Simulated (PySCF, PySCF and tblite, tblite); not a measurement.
# C2H4Cl2: conformers and averaged spectra, part 2 of 3

PySCF and tblite. Atoms count from 0.

### 12 Shieldings, conformer 2: PBE0/pcSseg-1 in cyclohexane

What the job is given:

```
{"job": {"xc": "PBE0", "basis": "pcSseg-1", "solvent": "cyclohexane", "kind": "nmr", "pop": false}, "charge": 0, "multiplicity": 1}
Cl     1.643607     0.955601    -0.910755
C      0.726625    -0.232377     0.046750
C     -0.762062    -0.013061    -0.033997
Cl    -1.265923     1.521116     0.715472
H      1.076947    -0.165065     1.085914
H      0.969892    -1.230673    -0.346389
H     -1.100559    -0.000639    -1.079167
H     -1.279470    -0.825489     0.497606
```

Log:

```text
coarse grid: 7904 points
cycle   1  E = -998.5344977697  dE =  2.632e-01  |g| = 2.432e-01  |ddm| = 2.393e+00
cycle   2  E = -998.5335494001  dE =  9.484e-04  |g| = 2.764e-01  |ddm| = 6.202e-01
cycle   3  E = -998.5520096462  dE = -1.846e-02  |g| = 4.337e-02  |ddm| = 3.070e-01
cycle   4  E = -998.5524259601  dE = -4.163e-04  |g| = 1.542e-02  |ddm| = 4.470e-02
cycle   5  E = -998.5524799263  dE = -5.397e-05  |g| = 1.739e-03  |ddm| = 1.345e-02
cycle   6  E = -998.5524805423  dE = -6.160e-07  |g| = 5.261e-04  |ddm| = 2.232e-03
final grid: 67400 points
cycle   7  E = -998.5746903347  dE = -2.245e-05  |g| = 6.019e-03  |ddm| = 1.448e-02
cycle   8  E = -998.5746871203  dE =  3.214e-06  |g| = 6.465e-03  |ddm| = 9.109e-03
cycle   9  E = -998.5746972290  dE = -1.011e-05  |g| = 1.202e-03  |ddm| = 5.521e-03
cycle  10  E = -998.5746975306  dE = -3.017e-07  |g| = 1.196e-04  |ddm| = 1.226e-03
cycle  11  E = -998.5746975341  dE = -3.433e-09  |g| = 2.128e-05  |ddm| = 1.533e-04
cycle  12  E = -998.5746975342  dE = -1.023e-10  |g| = 3.806e-06  |ddm| = 2.186e-05
converged SCF energy = -998.5746975342

GIAO shielding tensors (ppm)
atom      isotropic    diamagn.    paramagn.     s11        s22        s33       span
  0 Cl     867.421    1145.748    -278.327    688.272    828.331   1085.659    397.387
  1 C      132.340     245.933    -113.594    107.312    137.514    152.193     44.881
  2 C      132.329     245.934    -113.606    107.307    137.475    152.204     44.897
  3 Cl     867.334    1145.752    -278.419    688.097    828.264   1085.640    397.543
  4 H       27.710      27.960      -0.250     22.333     26.845     33.952     11.618
  5 H       27.541      28.127      -0.586     21.181     27.051     34.391     13.210
  6 H       27.709      27.958      -0.249     22.335     26.841     33.952     11.617
  7 H       27.541      28.129      -0.588     21.185     27.048     34.390     13.204
```

It took 4.5 s on 1 thread of Arm Neoverse V1, shared host; peak memory 0.49 GiB.

In short: HOMO -8.53 eV, LUMO 0.48 eV; dipole 3.28 D.

### 13 Single-point energy, conformer 2: PBE0/def2-TZVP in cyclohexane

The job, as its differences from that of step 12:

```diff
@@ -1,2 +1,2 @@
-{"job": {"xc": "PBE0", "basis": "pcSseg-1", "solvent": "cyclohexane", "kind": "nmr", "pop": false}, "charge": 0, "multiplicity": 1}
+{"job": {"xc": "PBE0", "basis": "def2-TZVP", "solvent": "cyclohexane", "kind": "sp"}, "charge": 0, "multiplicity": 1}
 Cl     1.643607     0.955601    -0.910755
```

Log:

```text
coarse grid: 7904 points
cycle   1  E = -998.6677745517  dE =  2.520e-01  |g| = 2.426e-01  |ddm| = 1.995e+00
cycle   2  E = -998.6682765907  dE = -5.020e-04  |g| = 2.605e-01  |ddm| = 5.719e-01
cycle   3  E = -998.6844281849  dE = -1.615e-02  |g| = 5.127e-02  |ddm| = 2.622e-01
cycle   4  E = -998.6849553362  dE = -5.272e-04  |g| = 2.065e-02  |ddm| = 4.918e-02
cycle   5  E = -998.6850531353  dE = -9.780e-05  |g| = 2.309e-03  |ddm| = 1.689e-02
cycle   6  E = -998.6850542223  dE = -1.087e-06  |g| = 8.391e-04  |ddm| = 2.926e-03
final grid: 67400 points
cycle   7  E = -998.6818680356  dE = -3.143e-05  |g| = 6.014e-03  |ddm| = 2.467e-02
cycle   8  E = -998.6818649449  dE =  3.091e-06  |g| = 6.561e-03  |ddm| = 8.916e-03
cycle   9  E = -998.6818750192  dE = -1.007e-05  |g| = 1.283e-03  |ddm| = 4.790e-03
cycle  10  E = -998.6818753737  dE = -3.545e-07  |g| = 1.163e-04  |ddm| = 1.008e-03
cycle  11  E = -998.6818753766  dE = -2.857e-09  |g| = 3.743e-05  |ddm| = 1.600e-04
cycle  12  E = -998.6818753769  dE = -3.317e-10  |g| = 4.926e-06  |ddm| = 3.751e-05
converged SCF energy = -998.6818753769
```

Wall time 4.2 s (1 thread of Arm Neoverse V1, shared host); peak memory 0.63 GiB.

In short: HOMO -8.46 eV, LUMO 0.48 eV; dipole 3.10 D.

### 14 Boltzmann average: properties at PBE0/pcSseg-1 in cyclohexane

What the job is given:

```
{"job": {"study": "conf", "smiles": "ClCCCl", "search": {"seed": 5901, "n_embed": 90, "ff_keep": 14, "window": 4.0, "nmax": 5, "temps": [220, 260, 298.15, 340, 380], "t_ref": 298.15, "order": 0.001, "geom": true}, "level": {"nmr": {"xc": "PBE0", "basis": "pcSseg-1", "solvent": "cyclohexane"}, "sp": {"xc": "PBE0", "basis": "def2-TZVP", "solvent": "cyclohexane"}}, "kind": "conf"}, "charge": 0, "multiplicity": 1}
Cl    -1.978791     0.857481    -0.058803
C     -0.660612    -0.344098    -0.116893
C      0.662848     0.346393     0.111148
Cl     1.981285    -0.854724     0.049948
H     -0.687080    -0.831541    -1.100618
H     -0.851526    -1.097842     0.658517
H      0.852897     1.101382    -0.663366
H      0.690037     0.832364     1.095504
```

Log:

```text
conformer  sym    E(xTB)   E(DFT)   G(298.15 K)  weight  dipole/D
    1     C2h     0.000    0.000    0.000   0.6619    0.003
    2     C2      1.490    0.849    0.398   0.3381    3.096

mean shielding (ppm) by class
class atoms           220 K      260 K   298.15 K      340 K      380 K
  0 Cl 0,3          861.094    861.512    861.828    862.105    862.318
  1 C  1,2          135.572    135.357    135.194    135.051    134.941
  2 H  4,5,6         27.799     27.788     27.779     27.771     27.765
```

Against the first level, at 298 K (shieldings, ppm; largest changes first):

```
         atoms  PBE0/pcSseg-1  PBE0/pcSseg-1 in cyclohexane  change
      Cl0, Cl3            853                           862      +9
        C1, C2          136.0                         135.2    -0.8
H4, H5, H6, H7          27.93                         27.78   -0.15
```

Weights: from PBE0/def2-TZVP energies 1: 81 %, 2: 19 %; from PBE0/def2-TZVP in cyclohexane energies 1: 66 %, 2: 34 % (with a dispersion term where the level has one and the same thermal terms, so they don't follow from the SCF energies alone).

### 15 Shieldings, conformer 1: PBE0/pcSseg-1 in chloroform

What the job is given:

```
{"job": {"xc": "PBE0", "basis": "pcSseg-1", "solvent": "chloroform", "kind": "nmr", "pop": false}, "charge": 0, "multiplicity": 1}
Cl    -1.978791     0.857481    -0.058803
C     -0.660612    -0.344098    -0.116893
C      0.662848     0.346393     0.111148
Cl     1.981285    -0.854724     0.049948
H     -0.687080    -0.831541    -1.100618
H     -0.851526    -1.097842     0.658517
H      0.852897     1.101382    -0.663366
H      0.690037     0.832364     1.095504
```

Log:

```text
coarse grid: 7904 points
cycle   1  E = -998.5414778444  dE =  2.475e-01  |g| = 2.257e-01  |ddm| = 2.403e+00
cycle   2  E = -998.5422468754  dE = -7.690e-04  |g| = 2.389e-01  |ddm| = 5.169e-01
cycle   3  E = -998.5555409582  dE = -1.329e-02  |g| = 4.113e-02  |ddm| = 2.538e-01
cycle   4  E = -998.5559248564  dE = -3.839e-04  |g| = 1.339e-02  |ddm| = 4.058e-02
cycle   5  E = -998.5559651884  dE = -4.033e-05  |g| = 1.254e-03  |ddm| = 1.179e-02
cycle   6  E = -998.5559655204  dE = -3.321e-07  |g| = 3.405e-04  |ddm| = 1.598e-03
final grid: 67400 points
cycle   7  E = -998.5777029891  dE = -2.236e-05  |g| = 6.063e-03  |ddm| = 1.511e-02
cycle   8  E = -998.5776996559  dE =  3.333e-06  |g| = 6.551e-03  |ddm| = 9.268e-03
cycle   9  E = -998.5777102101  dE = -1.055e-05  |g| = 1.130e-03  |ddm| = 5.539e-03
cycle  10  E = -998.5777104668  dE = -2.567e-07  |g| = 1.005e-04  |ddm| = 1.111e-03
cycle  11  E = -998.5777104691  dE = -2.314e-09  |g| = 1.594e-05  |ddm| = 1.252e-04
cycle  12  E = -998.5777104692  dE = -5.798e-11  |g| = 2.926e-06  |ddm| = 1.559e-05
converged SCF energy = -998.5777104692

GIAO shielding tensors (ppm)
atom      isotropic    diamagn.    paramagn.     s11        s22        s33       span
  0 Cl     864.350    1145.898    -281.548    703.390    798.447   1091.213    387.823
  1 C      136.541     246.012    -109.471    106.221    130.225    173.176     66.955
  2 C      136.543     246.012    -109.469    106.225    130.227    173.176     66.951
  3 Cl     864.358    1145.897    -281.539    703.406    798.460   1091.209    387.803
  4 H       27.772      28.025      -0.252     21.769     28.703     32.845     11.076
  5 H       27.772      28.026      -0.254     21.775     28.697     32.845     11.070
  6 H       27.773      28.022      -0.249     21.771     28.703     32.845     11.074
  7 H       27.772      28.026      -0.255     21.773     28.697     32.845     11.072
```

Wall time 4.5 s (1 thread of Arm Neoverse V1, shared host); peak memory 0.48 GiB.

This run: HOMO -8.70 eV, LUMO 0.41 eV; dipole 0.00 D.

### 16 Single-point energy, conformer 1: PBE0/def2-TZVP in chloroform

The job, as its differences from that of step 15:

```diff
@@ -1,2 +1,2 @@
-{"job": {"xc": "PBE0", "basis": "pcSseg-1", "solvent": "chloroform", "kind": "nmr", "pop": false}, "charge": 0, "multiplicity": 1}
+{"job": {"xc": "PBE0", "basis": "def2-TZVP", "solvent": "chloroform", "kind": "sp"}, "charge": 0, "multiplicity": 1}
 Cl    -1.978791     0.857481    -0.058803
```

Log:

```text
coarse grid: 7904 points
cycle   1  E = -998.6748641450  dE =  2.361e-01  |g| = 2.252e-01  |ddm| = 2.001e+00
cycle   2  E = -998.6770914397  dE = -2.227e-03  |g| = 2.200e-01  |ddm| = 4.340e-01
cycle   3  E = -998.6879443466  dE = -1.085e-02  |g| = 4.981e-02  |ddm| = 1.985e-01
cycle   4  E = -998.6884683476  dE = -5.240e-04  |g| = 1.736e-02  |ddm| = 4.342e-02
cycle   5  E = -998.6885369275  dE = -6.858e-05  |g| = 1.508e-03  |ddm| = 1.385e-02
cycle   6  E = -998.6885374101  dE = -4.826e-07  |g| = 4.613e-04  |ddm| = 1.464e-03
final grid: 67400 points
cycle   7  E = -998.6851801004  dE = -3.152e-05  |g| = 6.080e-03  |ddm| = 2.797e-02
cycle   8  E = -998.6851769453  dE =  3.155e-06  |g| = 6.621e-03  |ddm| = 8.532e-03
cycle   9  E = -998.6851874055  dE = -1.046e-05  |g| = 1.232e-03  |ddm| = 4.747e-03
cycle  10  E = -998.6851877232  dE = -3.177e-07  |g| = 9.139e-05  |ddm| = 9.326e-04
cycle  11  E = -998.6851877249  dE = -1.661e-09  |g| = 2.559e-05  |ddm| = 1.075e-04
cycle  12  E = -998.6851877250  dE = -1.332e-10  |g| = 3.385e-06  |ddm| = 2.077e-05
converged SCF energy = -998.6851877250
```

It took 4.1 s on 1 thread of Arm Neoverse V1, shared host; peak memory 0.62 GiB.

In short: HOMO -8.60 eV, LUMO 0.37 eV; dipole 0.00 D.

### 17 Shieldings, conformer 2: PBE0/pcSseg-1 in chloroform

What the job is given:

```
{"job": {"xc": "PBE0", "basis": "pcSseg-1", "solvent": "chloroform", "kind": "nmr", "pop": false}, "charge": 0, "multiplicity": 1}
Cl     1.643607     0.955601    -0.910755
C      0.726625    -0.232377     0.046750
C     -0.762062    -0.013061    -0.033997
Cl    -1.265923     1.521116     0.715472
H      1.076947    -0.165065     1.085914
H      0.969892    -1.230673    -0.346389
H     -1.100559    -0.000639    -1.079167
H     -1.279470    -0.825489     0.497606
```

Log:

```text
coarse grid: 7904 points
cycle   1  E = -998.5387230803  dE =  2.591e-01  |g| = 2.363e-01  |ddm| = 2.392e+00
cycle   2  E = -998.5391481413  dE = -4.251e-04  |g| = 2.573e-01  |ddm| = 5.616e-01
cycle   3  E = -998.5547278562  dE = -1.558e-02  |g| = 4.139e-02  |ddm| = 2.735e-01
cycle   4  E = -998.5551074998  dE = -3.796e-04  |g| = 1.461e-02  |ddm| = 4.206e-02
cycle   5  E = -998.5551560767  dE = -4.858e-05  |g| = 1.613e-03  |ddm| = 1.270e-02
cycle   6  E = -998.5551566053  dE = -5.286e-07  |g| = 4.811e-04  |ddm| = 2.009e-03
final grid: 67400 points
cycle   7  E = -998.5773533891  dE = -2.256e-05  |g| = 5.999e-03  |ddm| = 1.446e-02
cycle   8  E = -998.5773504893  dE =  2.900e-06  |g| = 6.347e-03  |ddm| = 9.035e-03
cycle   9  E = -998.5773602723  dE = -9.783e-06  |g| = 1.148e-03  |ddm| = 5.339e-03
cycle  10  E = -998.5773605423  dE = -2.700e-07  |g| = 1.127e-04  |ddm| = 1.121e-03
cycle  11  E = -998.5773605453  dE = -2.980e-09  |g| = 2.020e-05  |ddm| = 1.411e-04
cycle  12  E = -998.5773605454  dE = -8.436e-11  |g| = 3.553e-06  |ddm| = 2.001e-05
converged SCF energy = -998.5773605454

GIAO shielding tensors (ppm)
atom      isotropic    diamagn.    paramagn.     s11        s22        s33       span
  0 Cl     875.654    1145.886    -270.232    699.390    838.868   1088.703    389.312
  1 C      131.881     245.976    -114.095    106.303    136.882    152.457     46.154
  2 C      131.869     245.976    -114.107    106.298    136.842    152.468     46.170
  3 Cl     875.571    1145.890    -270.320    699.231    838.798   1088.683    389.452
  4 H       27.620      27.866      -0.246     22.205     26.765     33.891     11.686
  5 H       27.385      27.938      -0.553     21.013     26.853     34.289     13.276
  6 H       27.619      27.864      -0.244     22.206     26.761     33.891     11.685
  7 H       27.385      27.940      -0.555     21.017     26.850     34.287     13.270
```

It took 4.5 s on 1 thread of Arm Neoverse V1, shared host; peak memory 0.49 GiB.

Key values: HOMO -8.55 eV, LUMO 0.55 eV; dipole 3.60 D.

### 18 Single-point energy, conformer 2: PBE0/def2-TZVP in chloroform

The job, as its differences from that of step 17:

```diff
@@ -1,2 +1,2 @@
-{"job": {"xc": "PBE0", "basis": "pcSseg-1", "solvent": "chloroform", "kind": "nmr", "pop": false}, "charge": 0, "multiplicity": 1}
+{"job": {"xc": "PBE0", "basis": "def2-TZVP", "solvent": "chloroform", "kind": "sp"}, "charge": 0, "multiplicity": 1}
 Cl     1.643607     0.955601    -0.910755
```

Log:

```text
coarse grid: 7904 points
cycle   1  E = -998.6718625644  dE =  2.480e-01  |g| = 2.353e-01  |ddm| = 1.994e+00
cycle   2  E = -998.6737329980  dE = -1.870e-03  |g| = 2.404e-01  |ddm| = 5.020e-01
cycle   3  E = -998.6870141472  dE = -1.328e-02  |g| = 4.860e-02  |ddm| = 2.258e-01
cycle   4  E = -998.6874874253  dE = -4.733e-04  |g| = 1.927e-02  |ddm| = 4.457e-02
cycle   5  E = -998.6875728921  dE = -8.547e-05  |g| = 2.062e-03  |ddm| = 1.522e-02
cycle   6  E = -998.6875737570  dE = -8.648e-07  |g| = 7.262e-04  |ddm| = 2.356e-03
final grid: 67400 points
cycle   7  E = -998.6843764718  dE = -3.156e-05  |g| = 6.013e-03  |ddm| = 2.465e-02
cycle   8  E = -998.6843737083  dE =  2.763e-06  |g| = 6.451e-03  |ddm| = 8.622e-03
cycle   9  E = -998.6843834901  dE = -9.782e-06  |g| = 1.225e-03  |ddm| = 4.638e-03
cycle  10  E = -998.6843838072  dE = -3.171e-07  |g| = 1.076e-04  |ddm| = 9.243e-04
cycle  11  E = -998.6843838096  dE = -2.352e-09  |g| = 3.443e-05  |ddm| = 1.355e-04
cycle  12  E = -998.6843838098  dE = -2.790e-10  |g| = 4.312e-06  |ddm| = 3.123e-05
converged SCF energy = -998.6843838098
```

Wall time 4.2 s (1 thread of Arm Neoverse V1, shared host); peak memory 0.63 GiB.

This run: HOMO -8.48 eV, LUMO 0.54 eV; dipole 3.44 D.

### 19 Boltzmann average: properties at PBE0/pcSseg-1 in chloroform

What the job is given:

```
{"job": {"study": "conf", "smiles": "ClCCCl", "search": {"seed": 5901, "n_embed": 90, "ff_keep": 14, "window": 4.0, "nmax": 5, "temps": [220, 260, 298.15, 340, 380], "t_ref": 298.15, "order": 0.001, "geom": true}, "level": {"nmr": {"xc": "PBE0", "basis": "pcSseg-1", "solvent": "chloroform"}, "sp": {"xc": "PBE0", "basis": "def2-TZVP", "solvent": "chloroform"}}, "kind": "conf"}, "charge": 0, "multiplicity": 1}
Cl     1.643607     0.955601    -0.910755
C      0.726625    -0.232377     0.046750
C     -0.762062    -0.013061    -0.033997
Cl    -1.265923     1.521116     0.715472
H      1.076947    -0.165065     1.085914
H      0.969892    -1.230673    -0.346389
H     -1.100559    -0.000639    -1.079167
H     -1.279470    -0.825489     0.497606
```

Log:

```text
conformer  sym    E(xTB)   E(DFT)   G(298.15 K)  weight  dipole/D
    1     C2h     0.000    0.000    0.068   0.4712    0.004
    2     C2      1.490    0.383    0.000   0.5288    3.439

mean shielding (ppm) by class
class atoms           220 K      260 K   298.15 K      340 K      380 K
  0 Cl 0,3          869.902    870.143    870.307     870.44    870.538
  1 C  1,2          134.242    134.142    134.074    134.019    133.979
  2 H  4,5,6         27.639     27.633     27.629     27.626     27.624
```

Against the first level, at 298 K (shieldings, ppm; largest changes first):

```
         atoms  PBE0/pcSseg-1  PBE0/pcSseg-1 in chloroform  change
      Cl0, Cl3            853                          870     +17
        C1, C2          136.0                        134.1    -1.9
H4, H5, H6, H7          27.93                        27.63   -0.30
```

Weights: from PBE0/def2-TZVP energies 1: 81 %, 2: 19 %; from PBE0/def2-TZVP in chloroform energies 1: 47 %, 2: 53 % (with a dispersion term where the level has one and the same thermal terms, so they don't follow from the SCF energies alone).

### 20 Shieldings, conformer 1: PBE0/pcSseg-1 in acetone

What the job is given:

```
{"job": {"xc": "PBE0", "basis": "pcSseg-1", "solvent": "acetone", "kind": "nmr", "pop": false}, "charge": 0, "multiplicity": 1}
Cl    -1.978791     0.857481    -0.058803
C     -0.660612    -0.344098    -0.116893
C      0.662848     0.346393     0.111148
Cl     1.981285    -0.854724     0.049948
H     -0.687080    -0.831541    -1.100618
H     -0.851526    -1.097842     0.658517
H      0.852897     1.101382    -0.663366
H      0.690037     0.832364     1.095504
```

Log:

```text
coarse grid: 7904 points
cycle   1  E = -998.5432598042  dE =  2.458e-01  |g| = 2.230e-01  |ddm| = 2.402e+00
cycle   2  E = -998.5445868730  dE = -1.327e-03  |g| = 2.308e-01  |ddm| = 4.979e-01
cycle   3  E = -998.5568828766  dE = -1.230e-02  |g| = 3.999e-02  |ddm| = 2.413e-01
cycle   4  E = -998.5572444806  dE = -3.616e-04  |g| = 1.317e-02  |ddm| = 3.926e-02
cycle   5  E = -998.5572836341  dE = -3.915e-05  |g| = 1.255e-03  |ddm| = 1.167e-02
cycle   6  E = -998.5572839687  dE = -3.346e-07  |g| = 3.294e-04  |ddm| = 1.569e-03
final grid: 67400 points
cycle   7  E = -998.5790135013  dE = -2.242e-05  |g| = 6.043e-03  |ddm| = 1.509e-02
cycle   8  E = -998.5790104284  dE =  3.073e-06  |g| = 6.457e-03  |ddm| = 9.196e-03
cycle   9  E = -998.5790206977  dE = -1.027e-05  |g| = 1.096e-03  |ddm| = 5.391e-03
cycle  10  E = -998.5790209365  dE = -2.388e-07  |g| = 1.001e-04  |ddm| = 1.057e-03
cycle  11  E = -998.5790209388  dE = -2.286e-09  |g| = 1.576e-05  |ddm| = 1.237e-04
cycle  12  E = -998.5790209389  dE = -6.094e-11  |g| = 2.821e-06  |ddm| = 1.546e-05
converged SCF energy = -998.5790209389

GIAO shielding tensors (ppm)
atom      isotropic    diamagn.    paramagn.     s11        s22        s33       span
  0 Cl     868.077    1145.962    -277.885    708.954    802.479   1092.798    383.844
  1 C      136.435     246.029    -109.594    105.897    129.907    173.499     67.602
  2 C      136.436     246.029    -109.592    105.901    129.909    173.500     67.599
  3 Cl     868.084    1145.961    -277.876    708.968    802.491   1092.793    383.825
  4 H       27.712      27.953      -0.241     21.694     28.643     32.800     11.105
  5 H       27.712      27.953      -0.242     21.699     28.637     32.799     11.099
  6 H       27.712      27.949      -0.237     21.696     28.643     32.799     11.103
  7 H       27.712      27.955      -0.243     21.698     28.637     32.800     11.102
```

It took 4.5 s on 1 thread of Arm Neoverse V1, shared host; peak memory 0.61 GiB.

In short: HOMO -8.68 eV, LUMO 0.43 eV; dipole 0.00 D.

### 21 Single-point energy, conformer 1: PBE0/def2-TZVP in acetone

The job, as its differences from that of step 20:

```diff
@@ -1,2 +1,2 @@
-{"job": {"xc": "PBE0", "basis": "pcSseg-1", "solvent": "acetone", "kind": "nmr", "pop": false}, "charge": 0, "multiplicity": 1}
+{"job": {"xc": "PBE0", "basis": "def2-TZVP", "solvent": "acetone", "kind": "sp"}, "charge": 0, "multiplicity": 1}
 Cl    -1.978791     0.857481    -0.058803
```

Log:

```text
coarse grid: 7904 points
cycle   1  E = -998.6765457641  dE =  2.344e-01  |g| = 2.228e-01  |ddm| = 2.000e+00
cycle   2  E = -998.6792756497  dE = -2.730e-03  |g| = 2.121e-01  |ddm| = 4.297e-01
cycle   3  E = -998.6892543783  dE = -9.979e-03  |g| = 4.822e-02  |ddm| = 1.916e-01
cycle   4  E = -998.6897404237  dE = -4.860e-04  |g| = 1.685e-02  |ddm| = 4.146e-02
cycle   5  E = -998.6898054127  dE = -6.499e-05  |g| = 1.513e-03  |ddm| = 1.345e-02
cycle   6  E = -998.6898058998  dE = -4.871e-07  |g| = 4.519e-04  |ddm| = 1.585e-03
final grid: 67400 points
cycle   7  E = -998.6864413449  dE = -3.158e-05  |g| = 6.068e-03  |ddm| = 2.799e-02
cycle   8  E = -998.6864384573  dE =  2.888e-06  |g| = 6.533e-03  |ddm| = 8.490e-03
cycle   9  E = -998.6864486590  dE = -1.020e-05  |g| = 1.186e-03  |ddm| = 4.656e-03
cycle  10  E = -998.6864489498  dE = -2.907e-07  |g| = 9.200e-05  |ddm| = 8.927e-04
cycle  11  E = -998.6864489515  dE = -1.676e-09  |g| = 2.526e-05  |ddm| = 1.088e-04
cycle  12  E = -998.6864489516  dE = -1.360e-10  |g| = 3.208e-06  |ddm| = 2.085e-05
converged SCF energy = -998.6864489516
```

Run time: 4.1 s. Hardware: 1 thread of Arm Neoverse V1, shared host; peak memory 0.63 GiB.

This run: HOMO -8.59 eV, LUMO 0.40 eV; dipole 0.00 D.

(Part 2 of 3 ends here.)
